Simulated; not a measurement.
Chalcopyrite AgAlS₂ was calculated with PBE (PAW).

Run with plane-wave cutoff 520 eV, 8×8×8 k mesh, Fermi–Dirac smearing 0.01 eV, no spin polarisation, scalar-relativistic PAW data made under PBE.

Shape and atoms are relaxed at each volume.

Pressure at four volumes; x = ln(V/21.658 Å³). One pressure is withheld.

```json
[
 {"V (Å³/atom)": "20.792", "x": "-0.0408", "P (GPa)": "2.87"},
 {"V (Å³/atom)": "21.658", "x": "0.0000", "P (GPa)": "0.00"},
 {"V (Å³/atom)": "22.091", "x": "0.0198", "P (GPa)": "-1.20"},
 {"V (Å³/atom)": "22.525", "x": "0.0393", "P (GPa)": "?"}
]
```

### Question
Pass a parabola P(x) through the three rows shown, estimate the bulk modulus and its pressure derivative near zero pressure, and predict the withheld pressure.

### Answer
Slopes between the rows: (0.00 − (2.87))/(0.0000 − (-0.0408)) = -70.34 and (-1.20 − (0.00))/(0.0198 − (0.0000)) = -60.61 GPa. Their difference over the span 0.0606 is c = 9.73/0.0606 = 160.6 GPa, so P(x) = 2.87 + (-70.34)(x − (-0.0408)) + 160.6 (x − (-0.0408))(x − (0.0000)). At the middle row B = −dP/dx = −[-70.34 + 160.6 × 0.0408] = 63.8 GPa, and B′ = dB/dP = 2c/B = 5.0. At x = 0.0393 the parabola gives -2.26 GPa; the run gives -2.27 GPa. The Birch–Murnaghan fit to the energies at all volumes has B0 = 63.6 GPa and B′ = 4.8.
